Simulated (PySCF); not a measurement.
# C2H5NO (Acetaldoxime): levels of theory compared

Wanted: a comparison of 6 runs (HF/STO-3G, HF/3-21G, B3LYP/6-31G*, B2PLYP/def2-SVP, wB97M-V/def2-SVP, SCS-MP2/def2-SVP) of C2H5NO (Acetaldoxime). The job is set up through a Python script.

The results are computed with PySCF 2.14.0.

1 further run of the same task is left out (set aside as unsound or not needed).

## 1. Starting point

C2H5NO: 9 atoms, total charge 0, spin state singlet. As SMILES, `CC=NO`. The C1–H6 distance was set to 1.629 Å, away from the relaxed value. At this shape a bond of the SMILES string is far longer than usual.

Bond lengths: C1–C2 1.484 Å, C2–N3 1.260 Å, N3–O4 1.395 Å, C1–H5 1.089 Å, C1–H7 1.089 Å, C2–H8 1.092 Å, O4–H9 0.967 Å. Angles: C1–C2–N3 120.0°, C2–N3–O4 115.7°, C1–C2–H8 117.8°, N3–C2–H8 122.2°, C2–C1–H5 109.7°, C2–C1–H7 109.8°, N3–O4–H9 104.2°, H5–C1–H7 107.9°. A long bond or contact: C1–H6 1.629 Å.

## 2. The energy at HF/STO-3G (run 1)

input.py reads:

```python
from pyscf import gto, scf

molecule = gto.M(
    atom='''
C     -1.320375     0.286020     0.376305
C     -0.501135    -0.532180    -0.551235
N      0.755755    -0.449430    -0.521955
O      1.437035    -1.253760    -1.435255
H     -1.931185    -0.365660     0.999545
H     -0.358960     1.201220     1.321310
H     -1.991125     0.928550    -0.192885
H     -1.024105    -1.193050    -1.244875
H      2.370385    -1.062190    -1.270915
''',
    max_memory=1860,
    verbose=3,
    spin=0,
    basis='sto-3g',
    charge=0,
)

calc0 = scf.RHF(molecule)
calc0.conv_tol = 1e-10
calc0.kernel()
if not calc0.converged:
    calc0 = calc0.newton().run(calc0.mo_coeff, calc0.mo_occ)

etot = calc0.e_tot
print('Final energy', etot)
```

Launch:

```
$ OMP_NUM_THREADS=1 python input.py
```

The program printed:

```text
converged SCF energy = -205.112747446685
Final energy -205.11274744668506
```

It took 5.4 s on 1 thread of Intel Xeon at 2.50GHz (Skylake/Cascade Lake), shared host; peak memory 0.1 GiB.

## 3. A single-point energy at HF/3-21G (run 2)

input.py reads:

```python
from pyscf import gto

system = gto.M(
    atom='''
C     -2.495147     0.540499     0.711113
C     -0.947008    -1.005674    -1.041683
N      1.428170    -0.849300    -0.986352
O      2.715603    -2.369263    -2.712239
H     -3.649411    -0.690997     1.888866
H     -0.678336     2.269977     2.496914
H     -3.762681     1.754705    -0.364500
H     -1.935278    -2.254538    -2.352473
H      4.479378    -2.007248    -2.401681
''',
    unit='bohr',
    verbose=3,
    max_memory=1860,
    basis='3-21g',
)

calc0 = system.RHF()
calc0.conv_tol = 1e-10
calc0.kernel()
if not calc0.converged:
    calc0 = calc0.newton().run(calc0.mo_coeff, calc0.mo_occ)

e_tot = calc0.e_tot
print('E = %.10f Eh' % e_tot)
```

Launch:

```
$ OMP_NUM_THREADS=1 python input.py
```

The program printed:

```text
converged SCF energy = -206.634978464724
E = -206.6349784647 Eh
```

Wall time 4.2 s (1 thread of Intel Xeon at 2.50GHz (Skylake/Cascade Lake), shared host); peak memory 0.12 GiB.

Runs 3 to 4 aren't shown in full; the table further down has their settings and results.

## 4. The energy at wB97M-V/def2-SVP (run 5)

run.py reads:

```python
from pyscf import gto, dft

mol = gto.Mole()
mol.atom = '''
C   -1.320375   0.286020   0.376305
C   -0.501135  -0.532180  -0.551235
N    0.755755  -0.449430  -0.521955
O    1.437035  -1.253760  -1.435255
H   -1.931185  -0.365660   0.999545
H   -0.358960   1.201220   1.321310
H   -1.991125   0.928550  -0.192885
H   -1.024105  -1.193050  -1.244875
H    2.370385  -1.062190  -1.270915
'''
mol.basis = 'def2-svp'
mol.spin = 0
mol.verbose = 3
mol.max_memory = 1860
mol.build()

mf = dft.RKS(mol)
mf.xc = 'wb97m-v'
mf.grids.level = 5
mf.conv_tol = 1e-10
mf.nlcgrids.level = 1
mf.kernel()
if not mf.converged:
    mf = mf.newton().run(mf.mo_coeff, mf.mo_occ)

e_tot = mf.e_tot
print('E = %.10f Eh' % e_tot)
```

Launch:

```
$ OMP_NUM_THREADS=1 python run.py
```

The program printed:

```text
converged SCF energy = -208.807986766402
E = -208.8079867664 Eh
```

Run time: 5.4 min. Hardware: 1 thread of Intel Xeon at 2.50GHz (Skylake/Cascade Lake), shared host; peak memory 0.45 GiB.

## 5. The energy at SCS-MP2/def2-SVP (run 6)

mol.xyz reads:

```xyz
9
C2H5NO
C     -1.320375     0.286020     0.376305
C     -0.501135    -0.532180    -0.551235
N      0.755755    -0.449430    -0.521955
O      1.437035    -1.253760    -1.435255
H     -1.931185    -0.365660     0.999545
H     -0.358960     1.201220     1.321310
H     -1.991125     0.928550    -0.192885
H     -1.024105    -1.193050    -1.244875
H      2.370385    -1.062190    -1.270915
```

calc.py reads:

```python
from pyscf import gto, mp

system = gto.M(
    atom='mol.xyz',
    max_memory=1860,
    verbose=4,
    basis='def2-svp',
)

myscf = system.RHF()
myscf.conv_tol = 1e-10
myscf.kernel()
if not myscf.converged:
    myscf = myscf.newton().run(myscf.mo_coeff, myscf.mo_occ)

pt = mp.MP2(myscf, frozen=4).run()
etot = myscf.e_tot + 1.2 * pt.e_corr_os + pt.e_corr_ss / 3
print(f'total energy: {etot:.8f} hartree')
```

Launch:

```
$ OMP_NUM_THREADS=1 python calc.py
```

The program printed:

```text
PySCF version 2.14.0

[... 67 lines left out ...]
converged SCF energy = -207.641848045779
[... 1 line left out ...]
******** <class 'pyscf.mp.mp2.RMP2'> ********
nocc = 12, nmo = 77
frozen orbitals 4
E(RMP2) = -208.276533133013  E_corr = -0.634685087233561
E(SCS-RMP2) = -208.268927022718  E_corr = -0.627078976938908
E_corr(same-spin) = -0.155242070470805
E_corr(oppo-spin) = -0.479443016762755
total energy: -208.26892702 hartree
```

It took 5.8 s on 1 thread of Intel Xeon at 2.50GHz (Skylake/Cascade Lake), shared host; peak memory 0.18 GiB.

## 6. All runs side by side

| run | level | integration grid | frozen core orbitals | energy (Eh) | dipole moment (D) of the reference | HOMO energy (eV) | LUMO energy (eV) | wall time |
| --- | --- | --- | --- | --- | --- | --- | --- | --- |
| 1 | HF/STO-3G | – | – | -205.112747 | 0.34 | -8.56 | 8.31 | 5.4 s |
| 2 | HF/3-21G | – | – | -206.634978 | 0.77 | -10.44 | 4.49 | 4.2 s |
| 3 | B3LYP/6-31G* (spherical functions) | 5 | – | -209.050037 | 0.54 | -6.89 | 0.01 | 49 s |
| 4 | B2PLYP/def2-SVP | 5 | 4 | -208.685241 | 0.69 | -8.58 | 1.37 | 58 s |
| 5 | wB97M-V/def2-SVP | 5 | – | -208.807987 | 0.51 | -9.63 | 2.05 | 5.4 min |
| 6 | SCS-MP2/def2-SVP | – | 4 | -208.268927 | 0.96 | -10.69 | 3.68 | 5.8 s |

## 7. Outcome

| quantity | value |
| --- | --- |
| run 6: total energy | -208.26893 Eh |
| run 6: dipole moment (Hartree–Fock density) | 0.96 D |
| run 6: HOMO energy (Hartree–Fock orbitals) | -10.69 eV |
| run 6: LUMO energy (Hartree–Fock orbitals) | 3.68 eV |
| run 6: HOMO–LUMO gap (Hartree–Fock orbitals) | 14.37 eV |
| run 6: correlation energy (4 core orbitals frozen) | -627.1 mEh |

**Reading.** Over runs 1, 2, 3, 4, 5 the dipole moment (its size) runs from 0.34 D (HF/STO-3G) to 0.77 D (HF/3-21G). Over runs 1, 2, 3, 4, 5 the HOMO–LUMO gap runs from 6.89 eV (B3LYP/6-31G*) to 16.87 eV (HF/STO-3G). Totals of different functionals can't be ranked against each other. In run 1 the basis is minimal, so the values are rough. All runs together took 7.4 min, the longest 5.4 min.
